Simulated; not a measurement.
C5H10 can be A, `C[C@H]1C[C@@H]1C`, or B, `C=CCCC`.

Gas-phase electronic energies from the program, PBE0-D4/def2-TZVP geometries. CBS: MP2 limit from def2 TZ/QZ plus the TZ coupled-cluster correction, frozen cores. Functionals use def2-TZVPP. Each species was taken in one conformer, which may not be the lowest.

Q: Which isomer does CCSD(T)/CBS put lower? Give the gap. (Estimate.)

A: The calculation gave: B, by 18.0 kJ/mol.

Q: Give E(B) − E(A) in kJ/mol with PBE0-D4, B2PLYP, PBE-D4, MP2/def2-TZVPP, CCSD(T)/def2-TZVPP, CCSD/def2-TZVPP, ωB97M-V. (An estimate is asked.)

A: The calculation gave: PBE0-D4 -0.1, B2PLYP -19.4, PBE-D4 -6.0, MP2/def2-TZVPP -4.5, CCSD(T)/def2-TZVPP -16.6, CCSD/def2-TZVPP -16.2, ωB97M-V -9.7. None reverses the order clearly.

Largest T1 diagnostic: 0.009.

From PBE to PBE0 (25 % exact exchange), in def2-TZVPP and without D4, E(B) − E(A) moves by +6.0 kJ/mol. In def2-TZVPP, CCSD(T) changes the Hartree–Fock value by +13.1 kJ/mol (the triples alone add −0.5 kJ/mol) and MP2 changes it by +25.3 kJ/mol.

Wall times of runs on species here: CCSD(T)/def2-TZVPP single point (2 runs), 6 s to 20 min each. They ran on 2 to 4 threads of Arm Neoverse N1 (where recorded), plus one NVIDIA H100 GPU for one of the runs. Some shared hosts and GPUs; development build.
